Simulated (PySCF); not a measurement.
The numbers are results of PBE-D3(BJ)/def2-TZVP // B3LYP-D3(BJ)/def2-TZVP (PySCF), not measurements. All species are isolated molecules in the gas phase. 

Reference species (SMILES): `CC(C)=O` (neutral, multiplicity 1).

The HOMO is -5.60 eV.

Changed species: `C[C@H]1OC1`.

**Question.** Predict the effect on the HOMO.

**Answer.** the HOMO falls by 0.48 eV, to -6.08 eV.
